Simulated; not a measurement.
# CH2NSi (SMILES N#C[SiH2]) at 3 levels

Wanted: a comparison of 3 runs (U-revPBE/STO-3G, UCAM-B3LYP/STO-3G, UMP2/STO-3G) of CH2NSi. 

The results are computed with an electronic-structure code.

74 further runs of the same task are left out: 5 that didn't finish, 69 set aside as unsound or not needed.

### 1 The molecule

CH2NSi has 5 atoms, charge 0, and is taken as a doublet. SMILES: `N#C[SiH2]`. The C2–N1 distance was set to 2.887 Å, away from the relaxed value. At this shape a bond of the SMILES string is far longer than usual.

Bond lengths: C2–Si3 1.830 Å, Si3–H4 1.480 Å, Si3–H5 1.480 Å. Angles: C2–Si3–H4 109.4°, C2–Si3–H5 109.4°, H4–Si3–H5 114.2°.

### 2 A single-point energy at U-revPBE/STO-3G (run 1)

File run.yaml:

```yaml
crystal:
  periodic: [false, false, false]
  atoms:
    - {symbol: "N", position_ang: [1.755666, -2.110220, 2.874929]}
    - {symbol: C, position_ang: [0.565900, -0.625200, 0.703900]}
    - {symbol: Si, position_ang: [-0.092000, 0.267800, -0.751900]}
    - {symbol: H, position_ang: [-1.455400, -0.223000, -1.053700]}
    - {symbol: H, position_ang: [-0.010400, 1.726000, -0.511800]}
basis:
  gaussian: {orbitals: STO-3G}
magnetization: {spin_polarized: true, initial_magnetization: 1}
hamiltonian: {xc: {name: revPBE}}
accuracy: high
```

On the command line:

```bash
$ dft run run.yaml --threads 1 --pin off --max-ram 2610MiB --events-out events.jsonl --progress --plain --runs-dir runs
```

Output:

```text
Warning: RAYON_NUM_THREADS=1 ignored (pool sized by the plan → 1); use --threads N
Functional definition: revPBE
  name "revPBE"
  parameter kappa = 1.245
  parameter beta = 0.06672455060314922
  exchange = pbe_x(kappa = kappa, mu = beta*pi^2/3)
  correlation = pbe_c(beta = beta)
350 factors; integrals over basis functions are off by at most 1.4e-8 eV
mean field evaluation 1: about -10252.3302 eV, gradient 4.9e1 eV
mean field evaluation 2: about -9980.3870 eV, gradient 4.8e1 eV
mean field evaluation 4: about -10202.3034 eV, gradient 2.7e1 eV
mean field evaluation 8: about -10298.8696 eV, gradient 3.6e0 eV
mean field evaluation 16: about -10299.9610 eV, gradient 2.5e-6 eV
mean field evaluation 32: about -10299.9610 eV, gradient 2.8e-3 eV
mean field -10299.96102530 eV, -378.5165861153 hartree, gradient 2.5e-8 eV, S^2 2.729106; 4 other end points of the search recorded, 0 dependent functions left out
reference -10299.96102775 eV, -378.5165862056 hartree; 15, 14 occupied and 6, 7 virtual orbitals, 350 factors
Total energy: -10299.96102775 eV, -378.5165862056 hartree
```

Wall time 3.3 s (1 thread of Arm Neoverse V1, shared host); peak memory 0.13 GiB.

### 3 The energy at UCAM-B3LYP/STO-3G (run 2)

File molecule.yaml:

```yaml
crystal:
  periodic: [false, false, false]
  atoms:
    - {symbol: "N", position_ang: [1.755666, -2.110220, 2.874929]}
    - {symbol: C, position_ang: [0.565900, -0.625200, 0.703900]}
    - {symbol: Si, position_ang: [-0.092000, 0.267800, -0.751900]}
    - {symbol: H, position_ang: [-1.455400, -0.223000, -1.053700]}
    - {symbol: H, position_ang: [-0.010400, 1.726000, -0.511800]}
basis:
  gaussian:
    orbitals: STO-3G
hamiltonian:
  xc: {name: CAM-B3LYP}
accuracy: high
magnetization:
  spin_polarized: true
  initial_magnetization: 1
```

On the command line:

```bash
$ dft run molecule.yaml --threads 1 --pin off --max-ram 2610MiB --events-out events.jsonl --progress --plain --runs-dir runs
```

Output (excerpt; [...] marks lines left out):

```text
Warning: RAYON_NUM_THREADS=1 ignored (pool sized by the plan → 1); use --threads N
Functional definition: CAM-B3LYP
  name "CAM-B3LYP"
[...]
350 factors; integrals over basis functions are off by at most 1.4e-8 eV
177 factors; integrals over basis functions are off by at most 8.7e-10 eV
[...]
mean field -10299.79394826 eV, -378.5104461475 hartree, gradient 2.9e-8 eV, S^2 3.083766; 5 other end points of the search recorded, 0 dependent functions left out
reference -10299.79396297 eV, -378.5104466880 hartree; 15, 14 occupied and 6, 7 virtual orbitals, 350 factors
Total energy: -10299.79396297 eV, -378.5104466880 hartree
```

Run time: 16 s. Hardware: 1 thread of Arm Neoverse V1, shared host; peak memory 0.13 GiB.

### 4 The energy at UMP2/STO-3G (run 3)

File job.yaml:

```yaml
crystal:
  periodic: [false, false, false]
  atoms:
    - symbol: "N"
      position_ang: [1.755666, -2.110220, 2.874929]
    - symbol: C
      position_ang: [0.565900, -0.625200, 0.703900]
    - symbol: Si
      position_ang: [-0.092000, 0.267800, -0.751900]
    - symbol: H
      position_ang: [-1.455400, -0.223000, -1.053700]
    - symbol: H
      position_ang: [-0.010400, 1.726000, -0.511800]
basis:
  gaussian:
    orbitals: STO-3G
magnetization:
  spin_polarized: true
  initial_magnetization: 1
correlation:
  method: mp2
  frozen_orbitals: {C: 1, H: 0, "N": 1, Si: 5}
accuracy: high
```

On the command line:

```bash
$ dft run job.yaml --threads 1 --pin off --max-ram 2610MiB --events-out events.jsonl --progress --plain --runs-dir runs
```

Output (excerpt; [...] marks lines left out):

```text
Warning: RAYON_NUM_THREADS=1 ignored (pool sized by the plan → 1); use --threads N
Functional definition: HF
  name "HF"
[...]
350 factors; integrals over basis functions are off by at most 1.4e-8 eV
[...]
mean field -10277.62567644 eV, -377.6957771843 hartree, gradient 1.4e-8 eV, S^2 3.561291; 5 other end points of the search recorded, 0 dependent functions left out
7 core orbitals not correlated: weight in the atoms' cores, before any rotation towards them, 1.000 or more for the frozen orbitals, at most 0.000 for the correlated occupied ones
reference -10277.62567644 eV, -377.6957771843 hartree; 8, 7 occupied and 6, 7 virtual orbitals, 350 factors
second order -1.11491582 eV of doubles, -0.00000000 eV of singles
Total energy: -10278.74059226 eV, -377.7367495850 hartree
```

Run time: 0.42 s. Hardware: 1 thread of Arm Neoverse V1, shared host.

### 5 The series

```
run              level  frozen core orbitals  energy (Eh)   ⟨S²⟩  wall time
  1    U-revPBE/STO-3G                     –  -378.516586  2.729      3.3 s
  2  UCAM-B3LYP/STO-3G                     –  -378.510447  3.084       16 s
  3        UMP2/STO-3G                     7  -377.736750  3.561     0.42 s
```

### 6 Outcome

| quantity | value |
| --- | --- |
| run 3: total energy | -377.73675 Eh |
| run 3: correlation energy (7 core orbitals frozen) | -41.0 mEh |
| run 3: ⟨S²⟩ of the reference determinant | 3.561 |

In words: Totals of different functionals can't be ranked against each other. In runs 1, 2, 3 the basis is minimal, so the values are rough. Spin contamination of the reference: run 3 ⟨S²⟩ = 3.56, run 2 ⟨S²⟩ = 3.08, run 1 ⟨S²⟩ = 2.73. Where it is this large, the reference is a mixture of spin states, and values that rest on it are in doubt. All runs together took 20 s, the longest 16 s.
